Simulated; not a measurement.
Molecule: lithium fluoride, LiF (charge 0, singlet). SMILES: [F][Li]
Geometry from a B3LYP-D3(BJ)/def2-TZVP optimisation:
```xyz
2

Li     0.0000     0.0000    -1.1712
F      0.0000     0.0000     0.3904
```

Wanted: vertical triplet-singlet gap, E(triplet) - E(singlet), in eV. Terms: spin-orbit terms left out; UHF or UKS for open shells; non-relativistic; 6-31G* and kin with 6d, 5d where marked; each state is the SCF solution reached for its charge and spin. Ab initio and DFT rows: single points at B3LYP-D3(BJ) geometries. Levels can end on unlike triplets.

```
species            coefficient  E at B3LYP/6-31G*, Eh  E at wB97M-V/def2-TZVPD, Eh
-----------------  -----------  ------------------------------  ------------------------------------
charge 0, triplet           +1                      -107.18903                            -107.19073
charge 0, singlet           -1                      -107.41760                            -107.43753
```

 1 Eh = 27.2114 eV.

Question: Compute it at each level from the table.

Answer: 
- B3LYP/6-31G*: the sum of coefficient times E is 0.22857 Eh, or 6.220 eV. Result: 6.22 eV.
- wB97M-V/def2-TZVPD: the sum of coefficient times E is 0.24680 Eh, or 6.716 eV. Result: 6.72 eV.
